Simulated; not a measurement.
**Relative stability**

The two ends of one reaction step of CH3FO3, singlet (PBE0-D4/def2-TZVP).

A:

```xyz
8
angstrom
H -0.1747 0.0891 -1.4339
O 0.1739 -0.7125 -0.9893
C 0.2075 -0.4692 0.2960
O 0.6691 -1.5108 0.9617
O -0.1356 0.5717 0.8336
H -0.6165 1.5374 -0.3232
F -0.7937 1.7661 -1.2422
H 0.6700 -1.2718 1.8972
```

B:

| atom | x (Å) | y (Å) | z (Å) |
| --- | --- | --- | --- |
| H1 | -0.3879 | 0.6033 | -1.6130 |
| O2 | 0.1787 | -0.7240 | -0.9867 |
| C3 | 0.2273 | -0.5432 | 0.2103 |
| O4 | 0.6627 | -1.4751 | 1.0360 |
| O5 | -0.1339 | 0.5674 | 0.8324 |
| H6 | -0.4435 | 1.2058 | 0.1530 |
| F7 | -0.7276 | 1.5064 | -1.5727 |
| H8 | 0.6242 | -1.1406 | 1.9408 |

Computed with an electronic-structure code (basis: def2-TZVPP); correlated methods freeze the cores. B3LYP uses VWN-RPA correlation.

(1) Which structure is lower at CCSD(T), and by how much? (To be estimated.)

No T1 diagnostic of these runs exceeds 0.014.

Results:

(1) The calculation gives: A, by 1.25 kcal/mol (electronic energy, against the other). By their contacts, A is a complex of CH₂O₃ ([O][C]([OH])[OH]) + HF and B is a complex of CH₂O₃ ([O][C]([OH])[OH]) + HF.

All methods give the same order:

```json
{"method": "SPW92", "E(B) − E(A) (kcal/mol)": "0.86"}
{"method": "PBE-D4", "E(B) − E(A) (kcal/mol)": "1.03"}
{"method": "BLYP-D4", "E(B) − E(A) (kcal/mol)": "1.00"}
{"method": "r2SCAN-D4", "E(B) − E(A) (kcal/mol)": "1.12"}
{"method": "B97M-V", "E(B) − E(A) (kcal/mol)": "1.22"}
{"method": "PBE0-D4", "E(B) − E(A) (kcal/mol)": "1.20"}
{"method": "B3LYP-D4", "E(B) − E(A) (kcal/mol)": "1.14"}
{"method": "r2SCAN0-D4", "E(B) − E(A) (kcal/mol)": "1.25"}
{"method": "BHLYP-D4", "E(B) − E(A) (kcal/mol)": "1.32"}
{"method": "CAM-B3LYP-D4", "E(B) − E(A) (kcal/mol)": "1.16"}
{"method": "wB97X-V", "E(B) − E(A) (kcal/mol)": "1.26"}
{"method": "wB97M-V", "E(B) − E(A) (kcal/mol)": "1.24"}
{"method": "B2PLYP", "E(B) − E(A) (kcal/mol)": "1.22"}
{"method": "PBE-QIDH", "E(B) − E(A) (kcal/mol)": "1.32"}
{"method": "RPA on PBE", "E(B) − E(A) (kcal/mol)": "1.23"}
{"method": "HF", "E(B) − E(A) (kcal/mol)": "1.71"}
{"method": "MP2", "E(B) − E(A) (kcal/mol)": "1.27"}
{"method": "CCSD", "E(B) − E(A) (kcal/mol)": "1.32"}
{"method": "CCSD(T)", "E(B) − E(A) (kcal/mol)": "1.25"}
```

Labels in which every atom is bracketed show which atoms are joined, not bond orders.

For scale, one of the runs: CCSD(T)/def2-TZVPP, 197 basis functions, launched by `dft run in.yaml --threads 4 --pin off --events-out ev --progress --plain --max-ram 9574MiB`. Hardware: 4 CPU threads of an Arm Neoverse V2, shared host. Wall time 49 s; peak host memory 2.7 GiB.
